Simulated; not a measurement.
We consider cubic perovskite KNbO3 (cubic high-temperature phase), described by rVV10 (plane waves, PAW).

Run with plane-wave cutoff 520 eV, 8×8×8 k mesh, Fermi–Dirac smearing 0.01 eV, no spin polarisation, scalar-relativistic PAW data made under PBE.

Response to compression and expansion:

```json
[
 {"V (Å³/atom)": "12.353", "P (GPa)": "12.60", "direct gap at Γ (eV)": "2.316", "smallest gap on the k mesh (eV)": "1.674"},
 {"V (Å³/atom)": "12.615", "P (GPa)": "7.93", "direct gap at Γ (eV)": "2.278", "smallest gap on the k mesh (eV)": "1.629"},
 {"V (Å³/atom)": "12.878", "P (GPa)": "3.75", "direct gap at Γ (eV)": "2.239", "smallest gap on the k mesh (eV)": "1.584"},
 {"V (Å³/atom)": "13.141", "P (GPa)": "0.00", "direct gap at Γ (eV)": "2.198", "smallest gap on the k mesh (eV)": "1.540"},
 {"V (Å³/atom)": "13.404", "P (GPa)": "-3.36", "direct gap at Γ (eV)": "2.156", "smallest gap on the k mesh (eV)": "1.497"},
 {"V (Å³/atom)": "13.667", "P (GPa)": "-6.37", "direct gap at Γ (eV)": "2.113", "smallest gap on the k mesh (eV)": "1.455"},
 {"V (Å³/atom)": "13.930", "P (GPa)": "-9.06", "direct gap at Γ (eV)": "2.071", "smallest gap on the k mesh (eV)": "1.414"}
]
```

The fundamental gap (1.54 eV at the equilibrium volume, with added k points) lies elsewhere than Γ–Γ.

Note: the relaxation could not lower the start's symmetry, so the cell can be a saddle point above a distorted one.

Spin–orbit coupling is not included.

The program is a quantum-chemistry and plane-wave code.
